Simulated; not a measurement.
We consider fcc Pb, described by HSE06 (PAW).

The geometries are r²SCAN's, kept fixed under HSE06. An unreconstructed slab of the (111) face has 6 atoms, two equal faces of 10.804 Å² each and an energy of -71459.8335 eV. A bulk cell of 3 atoms with the same orientation and in-plane k mesh has -35730.1453 eV. Energies are extrapolated to zero smearing.

Numerical settings: plane-wave cutoff 500 eV, 12×12×1 k mesh (along the axes of the cell as run), Fermi–Dirac smearing 0.1 eV, scalar-relativistic PAW data made under PBE.

Worked out: γ = (E_slab − N E_bulk per atom)/2A = [-71459.8335 − 6 × (-35730.1453/3)]/(2 × 10.804) = 0.0212 eV/Å². With 16.022 J/m² per eV/Å² this is 0.34 J/m², or 0.23 eV per surface cell and face.

Note: exact exchange on metals is sensitive to the k mesh and can open a false gap; the run warned that its exchange threshold was loose for the stress.

The program is a quantum-chemistry and plane-wave code.
